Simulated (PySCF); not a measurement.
Gas-phase reaction: 2 BF₃.NH₃ → BF₃ + F₂ + BH₂F + 2 NH₂

Computed with PySCF and rigid-rotor harmonic-oscillator thermochemistry at 1 bar. † marks an energy on the PBE0/def2-TZVP geometry and frequencies; other levels use their own. CCSD(T) freezes the core. 6-31G* has spherical d functions here. Open shells (unrestricted): NH₂ (multiplicity 2); the rest are closed-shell singlets. B3LYP is the form with VWN-RPA correlation. Adducts (BF₃.NH₃) have no counterpoise correction, and HF, PBE, BLYP, B3LYP and PBE0 lack dispersion. BF₃.NH₃, BH₂F: computed as isolated molecules; such fragments, hydroxides, amides, oligomers or adducts are transient or little studied in the gas. CCSD(T) isn't extrapolated to the basis-set limit; its ΔH°(298 K) is 1454.2 kJ in def2-SVP and 1439.3 kJ in def2-TZVPP. The harmonic model lacks anharmonicity and excited electronic states, which grow with temperature; levels with a mode under 35 cm⁻¹ are left out. Internal rotation in BF₃.NH₃ is treated as a harmonic vibration of one conformer, which makes the entropy rough.

```json
[
 {"level": "B3LYP/6-31G*", "ΔE electronic, kJ": "1448", "ΔH°(298 K), kJ": "1387", "ΔS°(298 K), J/K": "465", "ΔG°(2500 K), kJ": "279"},
 {"level": "CCSD(T)/def2-SVP†", "ΔE electronic, kJ": "1515", "ΔH°(298 K), kJ": "1454", "ΔS°(298 K), J/K": "467", "ΔG°(2500 K), kJ": "341"},
 {"level": "CCSD(T)/def2-TZVPP†", "ΔE electronic, kJ": "1500", "ΔH°(298 K), kJ": "1439", "ΔS°(298 K), J/K": "467", "ΔG°(2500 K), kJ": "326"},
 {"level": "M06-2X/def2-TZVP†", "ΔE electronic, kJ": "1556", "ΔH°(298 K), kJ": "1495", "ΔS°(298 K), J/K": "467", "ΔG°(2500 K), kJ": "382"},
 {"level": "PBE0/def2-QZVP†", "ΔE electronic, kJ": "1498", "ΔH°(298 K), kJ": "1437", "ΔS°(298 K), J/K": "467", "ΔG°(2500 K), kJ": "324"},
 {"level": "r2SCAN/def2-TZVP†", "ΔE electronic, kJ": "1491", "ΔH°(298 K), kJ": "1430", "ΔS°(298 K), J/K": "467", "ΔG°(2500 K), kJ": "317"}
]
```
ΔH° is lowest at B3LYP/6-31G* and highest at M06-2X/def2-TZVP†. No reference value is set beside these.
